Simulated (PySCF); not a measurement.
One ligand Y is varied and pulled off as a radical: Cd(NH2)1–Y. Isolated molecules, 0 K electronic values unless said otherwise. One relaxed conformer stands for each flexible species; it need not be the lowest. Multiplicities are imposed; where one is given, others were not computed. Strings in code marks are SMILES.

Method: TPSSh-D3(BJ)/def2-TZVP // PBE-D3(BJ)/def2-SVP (PySCF). 

```json
[
 {"species": "Y = OCH3 ([Cd(NH2)(OCH3)])", "coordination number": "2", "mean distance from the central atom to its bonded neighbours (Å)": "2.005", "charge on the central atom (Mulliken) (e)": "0.77"},
 {"species": "free radical NH2 (`[NH2]`)", "coordination number": "–", "mean distance from the central atom to its bonded neighbours (Å)": "–", "charge on the central atom (Mulliken) (e)": "–"},
 {"species": "free radical CH3 (`[CH3]`)", "coordination number": "–", "mean distance from the central atom to its bonded neighbours (Å)": "–", "charge on the central atom (Mulliken) (e)": "–"},
 {"species": "free radical OCH3 (`C[O]`)", "coordination number": "–", "mean distance from the central atom to its bonded neighbours (Å)": "–", "charge on the central atom (Mulliken) (e)": "–"}
]
```
